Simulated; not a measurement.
Input file:

```yaml
crystal:
  periodic: [false, false, false]
  atoms:
    - {symbol: Ge, position_ang: [0.000000, 0.000000, 0.234821]}
    - {symbol: C, position_ang: [0.000000, 0.000000, -1.596582]}
    - {symbol: H, position_ang: [0.000000, 1.293054, 1.050973]}
    - {symbol: H, position_ang: [0.000000, -1.293054, 1.050973]}
basis:
  gaussian: {orbitals: cc-pVDZ, fitting: {mean_field: def2-universal-jkfit}}
magnetization: {spin_polarized: true, initial_magnetization: 0}
correlation: {method: bccd_t, electrons: outside_noble_gas, diis_vectors: 4}
output: {forces: true}
```

```sh
$ dft run in.yaml --threads 1 --pin off --events-out ev --progress --plain --max-ram 2393MiB
```

Output:

```
377 factors; integrals over basis functions are off by at most 3.6e-1 eV
mean field evaluation 1: about -57528.0840 eV, gradient 7.9e0 eV
mean field evaluation 2: about -57528.7855 eV, gradient 3.1e0 eV
mean field evaluation 4: about -57528.9279 eV, gradient 3.1e-1 eV
mean field evaluation 8: about -57529.0560 eV, gradient 8.2e-1 eV
mean field evaluation 16: about -57529.2893 eV, gradient 6.0e-1 eV
mean field evaluation 32: about -57529.1842 eV, gradient 1.5e0 eV
mean field evaluation 64: about -57528.0833 eV, gradient 7.9e0 eV
mean field evaluation 96: about -57528.4904 eV, gradient 8.2e-2 eV
mean field evaluation 128: about -57529.4777 eV, gradient 3.1e-1 eV
mean field evaluation 160: about -57529.4794 eV, gradient 7.4e-2 eV
...
cycle   2  -5.85176955 eV  change   -4.4e-8 eV  update   4.1e-7
cycle   3  -5.85176959 eV  change   -3.7e-8 eV  update   4.0e-7
cycle   4  -5.85176964 eV  change   -5.2e-8 eV  update   3.9e-7
cycle   5  -5.85176967 eV  change   -2.8e-8 eV  update   3.9e-7
cycle   6  -5.85176965 eV  change    2.0e-8 eV  update   3.6e-7
cycle   7  -5.85176952 eV  change    1.3e-7 eV  update   2.8e-7
cycle   8  -5.85176936 eV  change    1.6e-7 eV  update   2.2e-7
cycle   9  -5.85176921 eV  change    1.5e-7 eV  update   1.7e-7
cycle  10  -5.85176908 eV  change    1.3e-7 eV  update   1.3e-7
cycle  11  -5.85176905 eV  change    3.5e-8 eV  update   8.3e-8
perturbative correction -0.30089082 eV, -0.0110575337 hartree
the calculation of the forces begins
WARN: the results are in doubt because the forces break the atoms' symmetry
Total energy: -57535.63214294 eV, -2114.3954822007 hartree
Atom 0 at     0.000000     0.000000     0.234821 Å, force     0.000000    -0.000730     0.949736 eV/Å
Atom 1 at     0.000000     0.000000    -1.596582 Å, force    -0.000000    -0.000038    -1.146911 eV/Å
Atom 2 at     0.000000     1.293054     1.050973 Å, force    -0.000000     0.161631     0.098857 eV/Å
Atom 3 at     0.000000    -1.293054     1.050973 Å, force    -0.000000    -0.160863     0.098318 eV/Å
Dipole moment:     0.000000     0.000071     0.478085 e Å
In doubt: the forces break the atoms' symmetry
```

Ran on 1 thread of Intel Xeon Platinum 8488C, shared host: 32 s wall, 0.2 GiB peak host memory.
